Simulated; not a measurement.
Species: pyridine, C5H5N, charge 0, multiplicity 1. 
Geometry from a B3LYP-D3(BJ)/def2-TZVP optimisation:
```xyz
11

N     -0.0083    -0.0086     1.4115
C      0.0081     0.0084    -1.3785
C     -0.0095     1.1349     0.7265
C      0.0010    -1.1436     0.7127
C      0.0094    -1.1892    -0.6767
C     -0.0015     1.1973    -0.6623
H      0.0145     0.0150    -2.4610
H     -0.0171     2.0459     1.3156
H      0.0018    -2.0618     1.2907
H      0.0168    -2.1411    -1.1908
H     -0.0029     2.1554    -1.1648
```
Charge 0, spin multiplicity 1.

Computed values are from the program. Cores are frozen in the correlated levels unless marked. Open shells are spin-unrestricted. No spin-orbit coupling. No relativistic terms. CBS(X,Y): correlation extrapolated as X^-3; Hartree-Fock from the larger set. The bracket is a focal-point correction in the basis named.

The Hartree-Fock reference is unstable (checked in the largest basis), which strains HF and MP2. 

Problem. What is the atomisation energy De at RI-MP2/CBS(cc-pVTZ,cc-pVQZ)+[CCSD(T)-MP2]/cc-pVTZ?

Solution. 5164.9 kJ/mol.

Problem. What is the dipole moment at wB97M-V/def2-TZVPD?

Solution. 2.25 D.

Problem. What is the total energy at RI-MP2/CBS(cc-pVTZ,cc-pVQZ)+[CCSD(T)-MP2]/cc-pVTZ?

Solution. -247.9552 Eh.

Problem. What is the T1 diagnostic at CCSD/cc-pVTZ?

Solution. 0.012.
